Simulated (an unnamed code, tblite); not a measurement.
Cost and result up the ladder for cyclo-(SiH2)3 (Si3H6) (9 atoms). Charge 0, multiplicity 1. Geometry: PBE-D4/def2-TZVP.

```xyz
9

Si   -0.966    0.927   -0.182
H    -2.245    0.945    0.588
H    -0.867    2.041   -1.171
Si   -0.014   -1.141   -0.724
H     0.668   -1.287   -2.044
H    -0.712   -2.387   -0.289
Si    0.981    0.214    0.905
H     2.271    0.891    0.582
H     0.886   -0.204    2.335
```

The unnamed code on 4 threads of Intel Xeon on a shared host; xTB runs through tblite. Times are rough, summed over both states, and most runs start from the orbitals of an earlier one. PBE0-D4/def2-TZVP serves as the yardstick here, not as an exact answer. The other state is a doublet.

The xTB rows come from tblite. HOMO above LUMO, or a gap near zero within one spin, warns that the state may not be the lowest or that an electron is smeared out.

Raw xTB energies of ions are shifted by several eV.

```json
{"level": "PBE-D4/def2-TZVP (with forces)", "functions": "147", "vertical IE (eV)": "8.72", "difference from PBE0-D4/def2-TZVP (eV)": "-0.08", "remarks": "gap within one spin near zero (+1 doublet)"}
{"level": "r2SCAN-D4/def2-TZVP", "functions": "147", "vertical IE (eV)": "8.73", "difference from PBE0-D4/def2-TZVP (eV)": "-0.07", "remarks": "–"}
{"level": "GFN2-xTB", "functions": "33", "vertical IE (eV)": "11.26", "difference from PBE0-D4/def2-TZVP (eV)": "2.46", "remarks": "–"}
{"level": "PBE0-D4/def2-TZVP", "functions": "147", "vertical IE (eV)": "8.80", "difference from PBE0-D4/def2-TZVP (eV)": "0.00", "remarks": "–"}
{"level": "GFN1-xTB", "functions": "39", "vertical IE (eV)": "12.83", "difference from PBE0-D4/def2-TZVP (eV)": "4.03", "remarks": "–"}
```

(1) Estimate how long each takes.

Answers

(1) PBE-D4/def2-TZVP (with forces) 11 s; r2SCAN-D4/def2-TZVP 13 s; PBE0-D4/def2-TZVP 16 s. On shared hardware such times vary by a factor of up to 3.
